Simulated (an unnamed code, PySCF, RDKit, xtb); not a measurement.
# Which structure has the formula [C3H7O2]+?, part 3 of 3

Task: start from the formula [C3H7O2]+ (charge +1), draw up candidate structures, narrow them down in stages, and characterise the one that lies lowest at 298.15 K.

xtb, the unnamed code and PySCF; isolated molecules. Earlier steps stand in the parts before.

## 10. c414a at MP2/def2-TZVPP

File input.yaml:

```yaml
crystal:
  periodic: [false, false, false]
  atoms:
    - symbol: C
      position_ang: [-0.465632, -0.546481, 0.112724]
    - symbol: C
      position_ang: [0.433875, 0.143018, 1.059940]
    - symbol: C
      position_ang: [-1.128315, -1.810116, 0.642853]
    - symbol: O
      position_ang: [1.078541, 1.224855, 0.786596]
    - symbol: O
      position_ang: [0.601563, -0.340544, 2.229440]
    - symbol: H
      position_ang: [-1.209724, 0.210709, -0.208890]
    - symbol: H
      position_ang: [0.139693, -0.743241, -0.795758]
    - symbol: H
      position_ang: [-1.768582, -2.233336, -0.141717]
    - symbol: H
      position_ang: [-0.381978, -2.566836, 0.921130]
    - symbol: H
      position_ang: [-1.756140, -1.595582, 1.518582]
    - symbol: H
      position_ang: [0.922596, 1.561376, -0.117455]
    - symbol: H
      position_ang: [1.216119, 0.188889, 2.782967]
basis:
  gaussian:
    orbitals: def2-TZVPP
total_charge: 1
correlation:
  method: mp2
  frozen_orbitals: {H: 0, C: 1, O: 1}
```

Started as:

```bash
$ dft run input.yaml --threads 2 --pin off --max-ram 4350MiB --events-out events.jsonl --progress --plain --runs-dir runs
```

Log, cut to the lines that bear on the results:

```text
Warning: RAYON_NUM_THREADS=2 ignored (pool sized by the plan → 2); use --threads N
Functional definition: HF
  name "HF"
[...]
1524 factors; integrals over basis functions are off by at most 8.0e-4 eV
[...]
mean field -7273.22750761 eV, -267.2861809340 hartree, gradient 2.5e-6 eV, S^2 0.000000; 0 other end points of the search recorded, 0 dependent functions left out
5 core orbitals not correlated: weight in the atoms' cores, before any rotation towards them, 1.000 or more for the frozen orbitals, at most 0.000 for the correlated occupied ones
reference -7273.22750761 eV, -267.2861809340 hartree; 15, 15 occupied and 233, 233 virtual orbitals, 1524 factors
second order -26.10057990 eV of doubles, -0.00000000 eV of singles
Total energy: -7299.32808751 eV, -268.2453595536 hartree
```

Wall time 11 s (2 threads of Intel Xeon at 2.50GHz (Skylake/Cascade Lake), shared host); peak memory 0.62 GiB.

## 11. c069a at CCSD(T)/def2-SVP

File input.yaml:

```yaml
crystal:
  periodic: [false, false, false]
  atoms:
    - {symbol: C, position_ang: [-1.579299, -0.525355, -0.106467]}
    - {symbol: C, position_ang: [-0.523597, -1.251110, 0.711465]}
    - {symbol: C, position_ang: [0.599765, -0.427526, 1.188576]}
    - {symbol: O, position_ang: [0.615924, 0.821714, 0.890593]}
    - {symbol: O, position_ang: [1.514070, -1.006918, 1.884757]}
    - {symbol: H, position_ang: [-1.153866, -0.091784, -1.022256]}
    - {symbol: H, position_ang: [-2.356515, -1.242616, -0.400012]}
    - {symbol: H, position_ang: [-2.058347, 0.276702, 0.472206]}
    - {symbol: H, position_ang: [-0.936796, -1.737016, 1.618253]}
    - {symbol: H, position_ang: [-0.056881, -2.095153, 0.164781]}
    - {symbol: H, position_ang: [1.371498, 1.349256, 1.217992]}
    - {symbol: H, position_ang: [2.256304, -0.453487, 2.197707]}
basis:
  gaussian: {orbitals: def2-SVP}
total_charge: 1
correlation: {method: ccsd_t, frozen_orbitals: {H: 0, C: 1, O: 1}}
```

Started as:

```bash
$ dft run input.yaml --threads 2 --pin off --max-ram 4350MiB --events-out events.jsonl --progress --plain --runs-dir runs
```

Log, cut to the lines that bear on the results:

```text
Warning: RAYON_NUM_THREADS=2 ignored (pool sized by the plan → 2); use --threads N
[... 2 set-up lines as earlier in the session ...]
[...]
1064 factors; integrals over basis functions are off by at most 1.1e-3 eV
[...]
mean field -7264.40982924 eV, -266.9621372309 hartree, gradient 8.7e-7 eV, S^2 0.000000; 0 other end points of the search recorded, 0 dependent functions left out
5 core orbitals not correlated: weight in the atoms' cores, before any rotation towards them, 1.000 or more for the frozen orbitals, at most 0.000 for the correlated occupied ones
reference -7264.40982924 eV, -266.9621372309 hartree; 15, 15 occupied and 85, 85 virtual orbitals, 1064 factors
second order -21.04585122 eV of doubles, -0.00000000 eV of singles
cycle   1  -21.56120996 eV  change   -5.2e-1 eV  update   1.1e-1
[...]
cycle  10  -22.22725435 eV  change    1.6e-6 eV  update   9.1e-6
perturbative correction -0.64540014 eV, -0.0237180178 hartree
Total energy: -7287.28248374 eV, -267.8026917799 hartree
```

Run time: 17 s. Hardware: 2 threads of Intel Xeon at 2.50GHz (Skylake/Cascade Lake), shared host; peak memory 0.53 GiB.

## 12. The ranking

Energies in kcal/mol from c414a; G adds the thermal terms to the CCSD(T)/def2-SVP + MP2/def2-TZVPP - MP2/def2-SVP energy. The columns left of the relaxed level are at the tight-binding geometries.

```tsv
label	SMILES	spin	GFN2-xTB	HF/STO-3G	r2SCAN-D4/def2-SVP	r2SCAN-D4/def2-SVP, relaxed	HF/def2-SVP	MP2/def2-SVP	CCSD(T)/def2-SVP + MP2/def2-TZVPP - MP2/def2-SVP	G	share at equilibrium	T1
c414a	CC[C+](O)O	singlet	0.0	0.0	0.0	0.0	0.0	0.0	0.0	0.0	99.5 %	0.014
c971a	CO[C+](C)O	singlet	-2.2	-5.2	3.9	4.9	3.1	5.9	4.2	3.4	0.3 %	0.015
c069a	CC[C+](O)O	singlet	1.3	6.2	3.8	4.9	5.1	5.1	4.7	4.3	0.1 %	0.014
c971b	CO[C+](C)O	singlet	-2.4	-4.6	4.2	5.4	3.9	6.5	5.3	4.7	< 0.1 %	0.015
```

Lowest found: c414a, `CC[C+](O)O`, a singlet of point group Cs. Bond lengths: C1–C2 1.477 Å, C1–C3 1.522 Å, C2–O4 1.289 Å, C2–O5 1.277 Å, C1–H6 1.109 Å, C1–H7 1.109 Å, C3–H8 1.098 Å, C3–H9 1.099 Å, C3–H10 1.099 Å, O4–H11 0.977 Å, O5–H12 0.982 Å. Some angles: C1–C2–O4 124.1°, C1–C2–O5 119.4°, O4–C2–O5 116.5°, C2–C1–C3 115.4°, C2–C1–H6 106.0°, C2–C1–H7 106.0°, C3–C1–H6 112.1°, C3–C1–H7 112.1°, C1–C3–H8 109.0°, C1–C3–H9 111.4°.

```xyz
12

C    -0.4656   -0.5465    0.1127
C     0.4339    0.1430    1.0599
C    -1.1283   -1.8101    0.6429
O     1.0785    1.2249    0.7866
O     0.6016   -0.3405    2.2294
H    -1.2097    0.2107   -0.2089
H     0.1397   -0.7432   -0.7958
H    -1.7686   -2.2333   -0.1417
H    -0.3820   -2.5668    0.9211
H    -1.7561   -1.5956    1.5186
H     0.9226    1.5614   -0.1175
H     1.2161    0.1889    2.7830
```

## 13. Density, orbitals and dipole (PBE0/def2-TZVPD)

File input.yaml:

```yaml
crystal:
  periodic: [false, false, false]
  atoms:
    - {symbol: C, position_ang: [-0.465632, -0.546481, 0.112724]}
    - {symbol: C, position_ang: [0.433875, 0.143018, 1.059940]}
    - {symbol: C, position_ang: [-1.128315, -1.810116, 0.642853]}
    - {symbol: O, position_ang: [1.078541, 1.224855, 0.786596]}
    - {symbol: O, position_ang: [0.601563, -0.340544, 2.229440]}
    - {symbol: H, position_ang: [-1.209724, 0.210709, -0.208890]}
    - {symbol: H, position_ang: [0.139693, -0.743241, -0.795758]}
    - {symbol: H, position_ang: [-1.768582, -2.233336, -0.141717]}
    - {symbol: H, position_ang: [-0.381978, -2.566836, 0.921130]}
    - {symbol: H, position_ang: [-1.756140, -1.595582, 1.518582]}
    - {symbol: H, position_ang: [0.922596, 1.561376, -0.117455]}
    - {symbol: H, position_ang: [1.216119, 0.188889, 2.782967]}
basis:
  gaussian:
    orbitals: def2-TZVPD
hamiltonian:
  xc: pbe0
output: {forces: true, orbitals: {seedname: orbitals}}
total_charge: 1
```

Started as:

```bash
$ dft run input.yaml --threads 2 --pin off --max-ram 4350MiB --events-out events.jsonl --progress --plain --runs-dir runs
```

Log, cut to the lines that bear on the results:

```text
Warning: RAYON_NUM_THREADS=2 ignored (pool sized by the plan → 2); use --threads N
Functional definition: PBE0
  name "PBE0"
[...]
1247 factors; their error is unknown
[...]
mean field -7307.04745406 eV, -268.5290410419 hartree, gradient 1.6e-5 eV, S^2 0.000000; 0 other end points of the search recorded, 0 dependent functions left out
[...]
reference -7307.04748888 eV, -268.5290423218 hartree; 20, 20 occupied and 234, 234 virtual orbitals, 1247 factors
[...]
Atom 7 at    -1.768582    -2.233336    -0.141717 Å, force     0.167892     0.116899     0.195871 eV/Å
Atom 8 at    -0.381978    -2.566836     0.921130 Å, force    -0.200172     0.198446    -0.074906 eV/Å
Atom 9 at    -1.756140    -1.595582     1.518582 Å, force     0.164706    -0.059067    -0.233416 eV/Å
Atom 10 at     0.922596     1.561376    -0.117455 Å, force     0.024305    -0.113129     0.239641 eV/Å
Atom 11 at     1.216119     0.188889     2.782967 Å, force    -0.160190    -0.135541    -0.149590 eV/Å
Dipole moment:     0.223774     0.442251    -0.203647 e Å
```

Run time: 14 s. Hardware: 2 threads of Intel Xeon at 2.50GHz (Skylake/Cascade Lake), shared host; peak memory 0.69 GiB.

## 14. Frequencies after a tight-binding relaxation (GFN2-xTB)

File start.xyz:

```xyz
12
c414a
C     -0.465632    -0.546481     0.112724
C      0.433875     0.143018     1.059940
C     -1.128315    -1.810116     0.642853
O      1.078541     1.224855     0.786596
O      0.601563    -0.340544     2.229440
H     -1.209724     0.210709    -0.208890
H      0.139693    -0.743241    -0.795758
H     -1.768582    -2.233336    -0.141717
H     -0.381978    -2.566836     0.921130
H     -1.756140    -1.595582     1.518582
H      0.922596     1.561376    -0.117455
H      1.216119     0.188889     2.782967
```

Started as:

```bash
$ xtb start.xyz --gfn 2 --ohess tight --chrg 1
```

Log, cut to the lines that bear on the results:

```text
[...]
         ::                     SUMMARY                     ::
         :::::::::::::::::::::::::::::::::::::::::::::::::::::
         :: total energy             -17.677452733314 Eh    ::
         :: gradient norm              0.000059874208 Eh/a0 ::
         :: HOMO-LUMO gap              3.381884929742 eV    ::
         ::.................................................::
         :: SCC energy               -17.866146974361 Eh    ::
         :: -> isotropic ES            0.128051676207 Eh    ::
         :: -> anisotropic ES         -0.004678307341 Eh    ::
         :: -> anisotropic XC          0.003211141646 Eh    ::
         :: -> dispersion             -0.004551381090 Eh    ::
         :: repulsion energy           0.188694241047 Eh    ::
         :: add. restraining           0.000000000000 Eh    ::
         :: total charge               1.000000000000 e     ::
         :::::::::::::::::::::::::::::::::::::::::::::::::::::
[...]
          | TOTAL ENERGY              -17.677452733315 Eh   |
          | TOTAL ENTHALPY            -17.572080683534 Eh   |
          | TOTAL FREE ENERGY         -17.608137326226 Eh   |
          | GRADIENT NORM               0.000059869882 Eh/α |
[...]
```

## 15. Electronic excitations (TD-PBE0/def2-SVPD)

An in-house driver calls PySCF's response routines at TD-PBE0/def2-SVPD; it has no typed input.

Log:

```text
coarse grid: 9776 points
cycle   1  E = -268.0865084632  dE =  1.001e+00  |g| = 7.309e-01  |ddm| = 4.644e+00
cycle   2  E = -267.9749378493  dE =  1.116e-01  |g| = 1.087e+00  |ddm| = 1.980e+00
cycle   3  E = -268.1933304870  dE = -2.184e-01  |g| = 8.797e-02  |ddm| = 1.179e+00
cycle   4  E = -268.1945647019  dE = -1.234e-03  |g| = 4.421e-02  |ddm| = 1.465e-01
cycle   5  E = -268.1949518844  dE = -3.872e-04  |g| = 1.175e-02  |ddm| = 5.815e-02
cycle   6  E = -268.1949731449  dE = -2.126e-05  |g| = 5.034e-03  |ddm| = 1.621e-02
cycle   7  E = -268.1949784070  dE = -5.262e-06  |g| = 3.449e-04  |ddm| = 5.212e-03
final grid: 93648 points
cycle   8  E = -268.2417612553  dE = -2.214e-05  |g| = 8.937e-03  |ddm| = 8.021e-02
cycle   9  E = -268.2417450785  dE =  1.618e-05  |g| = 1.278e-02  |ddm| = 2.502e-02
cycle  10  E = -268.2417780249  dE = -3.295e-05  |g| = 9.347e-04  |ddm| = 1.413e-02
cycle  11  E = -268.2417782091  dE = -1.842e-07  |g| = 1.136e-04  |ddm| = 1.130e-03
cycle  12  E = -268.2417782118  dE = -2.718e-09  |g| = 4.590e-05  |ddm| = 2.347e-04
cycle  13  E = -268.2417782121  dE = -3.114e-10  |g| = 2.476e-05  |ddm| = 6.914e-05
converged SCF energy = -268.2417782121

Static polarisability (au): isotropic 41.810, principal 32.435 44.725 48.270

Singlet excitations
state   eV       nm        f      main configurations
  1   6.5670    188.8   0.03790   H->L 1.00
  2   6.6918    185.3   0.00078   H-1->L 0.98
  3   7.2245    171.6   0.00084   H-2->L 0.98
  4   8.6330    143.6   0.00473   H-5->L 0.94
  5   8.9056    139.2   0.13155   H-3->L 0.93
  6   9.0744    136.6   0.00007   H-6->L 0.94
  7   9.1163    136.0   0.00082   H->L+1 0.97
  8   9.2607    133.9   0.15267   H-4->L 0.95

Triplet excitations (Tamm-Dancoff, eV): 6.1332 6.3506 6.7077
```

The roots found:

```tsv
excited state	energy (eV)	strength
1	6.567	0.0379
2	6.692	0.0008
3	7.224	0.0008
4	8.633	0.0047
5	8.906	0.1316
6	9.074	0.0001
7	9.116	0.0008
8	9.261	0.1527
```

## 16. NMR shieldings (GIAO PBE0/pcSseg-1)

An in-house driver calls PySCF's response routines at GIAO PBE0/pcSseg-1; it has no typed input.

Log:

```text
coarse grid: 9776 points
cycle   1  E = -268.2289335502  dE =  1.045e+00  |g| = 7.609e-01  |ddm| = 2.869e+00
cycle   2  E = -268.1125429220  dE =  1.164e-01  |g| = 1.131e+00  |ddm| = 1.081e+00
cycle   3  E = -268.3388555175  dE = -2.263e-01  |g| = 8.972e-02  |ddm| = 5.998e-01
cycle   4  E = -268.3400594897  dE = -1.204e-03  |g| = 4.772e-02  |ddm| = 8.200e-02
cycle   5  E = -268.3404901386  dE = -4.306e-04  |g| = 1.207e-02  |ddm| = 3.205e-02
cycle   6  E = -268.3405111846  dE = -2.105e-05  |g| = 5.173e-03  |ddm| = 9.860e-03
cycle   7  E = -268.3405165139  dE = -5.329e-06  |g| = 3.722e-04  |ddm| = 3.164e-03
final grid: 93648 points
cycle   8  E = -268.3882913388  dE = -2.041e-05  |g| = 9.809e-03  |ddm| = 1.809e-02
cycle   9  E = -268.3882724155  dE =  1.892e-05  |g| = 1.408e-02  |ddm| = 1.370e-02
cycle  10  E = -268.3883101867  dE = -3.777e-05  |g| = 9.736e-04  |ddm| = 7.915e-03
cycle  11  E = -268.3883103775  dE = -1.908e-07  |g| = 1.208e-04  |ddm| = 6.409e-04
cycle  12  E = -268.3883103808  dE = -3.305e-09  |g| = 3.750e-05  |ddm| = 1.064e-04
cycle  13  E = -268.3883103810  dE = -2.067e-10  |g| = 2.065e-05  |ddm| = 3.338e-05
converged SCF energy = -268.3883103810

GIAO shielding tensors (ppm)
atom      isotropic    diamagn.    paramagn.     s11        s22        s33       span
  0 C      152.603     254.301    -101.697    139.766    140.435    177.608     37.842
  1 C      -21.426     255.511    -276.937   -114.020    -34.865     84.606    198.626
  2 C      177.444     243.144     -65.700    170.651    176.517    185.165     14.513
  3 O       85.560     390.743    -305.183   -109.646    154.777    211.548    321.194
  4 O       88.710     387.984    -299.273    -75.603    103.873    237.860    313.463
  5 H       28.026      30.411      -2.386     23.302     27.568     33.207      9.905
  6 H       28.025      30.774      -2.748     23.303     27.565     33.207      9.905
  7 H       29.378      25.935       3.443     24.353     26.624     37.157     12.804
  8 H       29.402      26.746       2.656     25.061     27.149     35.997     10.936
  9 H       29.403      26.556       2.847     25.063     27.148     35.998     10.936
 10 H       22.283      31.656      -9.373     17.905     20.941     28.003     10.098
 11 H       22.102      27.166      -5.065     17.653     19.268     29.383     11.731
```

Isotropic shieldings, averaged over atoms that the bond graph makes equivalent (absolute, not shifts):

```tsv
atoms	shielding (ppm)
C1	152.6
C2	-21.4
C3	177.4
O4, O5	87.1
H6, H7	28.03
H8, H9, H10	29.39
H11, H12	22.19
```

## 17. One electron fewer at the same geometry (PBE0/def2-TZVPD)

Changes to input.yaml since step 13:

```diff
@@ -16,7 +16,5 @@
 basis:
-  gaussian:
-    orbitals: def2-TZVPD
-hamiltonian:
-  xc: pbe0
-output: {forces: true, orbitals: {seedname: orbitals}}
-total_charge: 1
+  gaussian: {orbitals: def2-TZVPD}
+total_charge: 2
+magnetization: {spin_polarized: true, initial_magnetization: 1}
+hamiltonian: {xc: pbe0}
```

Started as:

```bash
$ dft run input.yaml --threads 2 --pin off --max-ram 4350MiB --events-out events.jsonl --progress --plain --runs-dir runs
```

Log, cut to the lines that bear on the results:

```text
Warning: RAYON_NUM_THREADS=2 ignored (pool sized by the plan → 2); use --threads N
[... 2 set-up lines as earlier in the session ...]
[...]
1247 factors; their error is unknown
[...]
mean field -7289.55682816 eV, -267.8862723958 hartree, gradient 1.1e-5 eV, S^2 0.755475; 6 other end points of the search recorded, 0 dependent functions left out
reference -7289.55686034 eV, -267.8862735784 hartree; 20, 19 occupied and 234, 235 virtual orbitals, 1247 factors
Total energy: -7289.55686034 eV, -267.8862735784 hartree
```

Wall time 68 s (2 threads of Intel Xeon at 2.50GHz (Skylake/Cascade Lake), shared host); peak memory 1.1 GiB.

Difference from the parent: 17.49 eV.

## 18. One electron more at the same geometry (PBE0/def2-TZVPD)

Changes to input.yaml since step 17:

```diff
@@ -1 +1,3 @@
+basis:
+  gaussian: {orbitals: def2-TZVPD}
 crystal:
@@ -15,6 +17,4 @@
     - {symbol: H, position_ang: [1.216119, 0.188889, 2.782967]}
-basis:
-  gaussian: {orbitals: def2-TZVPD}
-total_charge: 2
 magnetization: {spin_polarized: true, initial_magnetization: 1}
-hamiltonian: {xc: pbe0}
+hamiltonian: {xc: {name: PBE0}}
+scf: {lower_state_search: "off"}
```

Started as:

```bash
$ dft run input.yaml --threads 2 --pin off --max-ram 4350MiB --events-out events.jsonl --progress --plain --runs-dir runs
```

Log, cut to the lines that bear on the results:

```text
Warning: RAYON_NUM_THREADS=2 ignored (pool sized by the plan → 2); use --threads N
[... 2 set-up lines as earlier in the session ...]
[...]
1247 factors; their error is unknown
[...]
mean field -7311.91839245 eV, -268.7080447263 hartree, gradient 8.9e-6 eV, S^2 0.754565; 0 other end points of the search recorded, 0 dependent functions left out
reference -7311.91843906 eV, -268.7080464393 hartree; 21, 20 occupied and 233, 234 virtual orbitals, 1247 factors
Total energy: -7311.91843906 eV, -268.7080464393 hartree
Checks for a lower state left out: stability, starts, cluster_reference, orbital_swaps, neighbouring_geometries, increment
```

Wall time 16 s (2 threads of Intel Xeon at 2.50GHz (Skylake/Cascade Lake), shared host); peak memory 0.74 GiB.

Parent less the species with the added electron: 4.87 eV.

## 19. The triplet at the same geometry (PBE0/def2-TZVPD)

Changes to input.yaml since step 18:

```diff
@@ -1,3 +1 @@
-basis:
-  gaussian: {orbitals: def2-TZVPD}
 crystal:
@@ -17,4 +15,10 @@
     - {symbol: H, position_ang: [1.216119, 0.188889, 2.782967]}
-magnetization: {spin_polarized: true, initial_magnetization: 1}
-hamiltonian: {xc: {name: PBE0}}
-scf: {lower_state_search: "off"}
+basis:
+  gaussian:
+    orbitals: def2-TZVPD
+total_charge: 1
+magnetization:
+  spin_polarized: true
+  initial_magnetization: 2
+hamiltonian:
+  xc: {name: PBE0}
```

Started as:

```bash
$ dft run input.yaml --threads 2 --pin off --max-ram 4350MiB --events-out events.jsonl --progress --plain --runs-dir runs
```

Log, cut to the lines that bear on the results:

```text
Warning: RAYON_NUM_THREADS=2 ignored (pool sized by the plan → 2); use --threads N
[... 2 set-up lines as earlier in the session ...]
[...]
1247 factors; their error is unknown
[...]
mean field -7300.60647192 eV, -268.2923393141 hartree, gradient 7.3e-6 eV, S^2 2.008724; 6 other end points of the search recorded, 0 dependent functions left out
reference -7300.60650983 eV, -268.2923407073 hartree; 21, 19 occupied and 233, 235 virtual orbitals, 1247 factors
Total energy: -7300.60650983 eV, -268.2923407073 hartree
```

It took 63 s on 2 threads of Intel Xeon at 2.50GHz (Skylake/Cascade Lake), shared host; peak memory 1.1 GiB.

It lies 6.44 eV above the singlet.

## 20. Summary of results

This closing draws on all 3 parts.

```
                                                     quantity                                                                      value
                                       lowest structure found                                                    CC[C+](O)O, singlet, Cs
                                                next finalist                              CO[C+](C)O, singlet, 3.4 kcal/mol higher in G
                    share at equilibrium, among the finalists                                                                     99.5 %
                                                       funnel  107 starts, 95 minima at GFN2-xTB, 19 screening runs, 6 relaxed, 4 ranked
harmonic wavenumbers, lowest and highest (r2SCAN-D4/def2-SVP)                                                           38 and 3706 cm⁻¹
                          rotational constants, same geometry                                               0.3262, 0.1259, 0.09406 cm⁻¹
                                HOMO energy (PBE0/def2-TZVPD)                                                                  -14.98 eV
                                LUMO energy (PBE0/def2-TZVPD)                                                                   -7.13 eV
                              HOMO–LUMO gap (PBE0/def2-TZVPD)                                                                    7.85 eV
                        lowest excitation (TD-PBE0/def2-SVPD)                                                        6.57 eV (f = 0.038)
                 strongest of the states computed, same level                                                        9.26 eV (f = 0.153)
          lowest triplet excitation, same level, Tamm-Dancoff                                                                    6.13 eV
                                   vertical ionisation energy                                                                   17.49 eV
               vertical recombination energy (electron added)                                                                    4.87 eV
                                vertical triplet less singlet                                                                   +6.44 eV
```

What this shows: `CC[C+](O)O` comes out lowest. Among the finalists first place is clear (3.4 kcal/mol); structures outside the list aren't covered. r2SCAN-D4/def2-SVP, r2SCAN-D4/def2-SVP, relaxed, HF/def2-SVP and MP2/def2-SVP already put its bonding pattern lowest among the structures in one piece; GFN2-xTB favours the singlet CO[C+](C)O; HF/STO-3G favours the singlet CO[C+](C)O. 30 minima inside the window were never screened. Lowest found is not proven lowest: the search is finite, and each finalist counts with one conformer. Patterns outside the rules of the enumeration were met only by chance.
